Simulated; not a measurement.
# A rate constant, worked out

An elementary step of CH₆SSi, closed shell (CH₄Si ([CH3][SiH]) + H₂S → CH₆SSi ([CH3][SiH2][SH]); H–S broken or loosened, Si–H, Si–S formed or tightened). The start structure is the complex of the reactants, bound by 0.52 eV, and the electronic barrier above it is 0.452 eV by CCSD(T) at an estimated basis limit (MP2 extrapolated from triple and quadruple zeta, plus CCSD(T) − MP2 in triple zeta). Basis: def2-TZVPP and def2-QZVPP; cores frozen in the correlated methods. Extrapolation: Hartree–Fock as exp(−7.88 √X), correlation as X^−2.97. Harmonic wavenumbers at PBE0-D4/def2-TZVP, in cm⁻¹:

Start: 121, 149, 173, 257, 453, 497, 619, 625, 742, 792, 907, 1196, 1255, 1443, 1454, 1977, 2682, 2720, 3026, 3099, 3127.

Saddle: 359i, 116, 166, 214, 321, 499, 596, 654, 663, 774, 932, 1110, 1259, 1438, 1448, 1582, 2098, 2723, 3036, 3115, 3146.

Task: Work out the transition-state-theory rate constant at 800 K from these numbers alone (harmonic vibrations; rotation, path degeneracy and anharmonicity left out), and the Wigner tunnelling factor. Use 1 cm⁻¹ = 1.2398 × 10⁻⁴ eV and k_B = 8.617 × 10⁻⁵ eV/K.

Result: Zero-point energies, half the sums: start 27314/2 cm⁻¹ = 1.6933 eV; saddle, real modes only, 25890/2 cm⁻¹ = 1.6050 eV.
Barrier with zero-point energy: 0.452 + 1.6050 − 1.6933 = 0.3637 eV.
k_BT = 0.06894 eV, so the barrier is 5.28 k_BT.
Vibrational partition functions from the zero-point level, ln q = −Σ ln(1 − exp(−hν/k_BT)): start 8.538, saddle 7.668.
k = (k_BT/h) exp(ln q‡ − ln q) exp(−E0/k_BT), with log₁₀(k_BT/h in s⁻¹) = 13.22: log₁₀ k = 13.22 + (-0.870 − 5.28)/2.3026 = 10.55, so k ≈ 4 × 10^(10) s⁻¹.
Wigner factor: 1 + (hν‡/k_BT)²/24 = 1 + (0.65)²/24 = 1.02. A change of 1 kcal/mol (0.043 eV) in the barrier would change k by a factor of 1.9 at this temperature.

T1 diagnostic: at most 0.016. The restricted Hartree–Fock reference is unstable towards an unrestricted one at one or more of these structures.

Losses and insertions of silylenes and their heavier kin drive the gas-phase chemistry of silicon and germanium vapour deposition.

Labels in which every atom is bracketed show which atoms are joined, not bond orders.

For scale, one of the runs: CCSD(T)/def2-TZVPP, 199 basis functions, launched by `dft run in.yaml --threads 2 --pin off --events-out ev --progress --plain --max-ram 4352MiB`. Hardware: 2 CPU threads of an Arm Neoverse V2, shared host. Wall time 37 s; peak host memory 2.2 GiB.
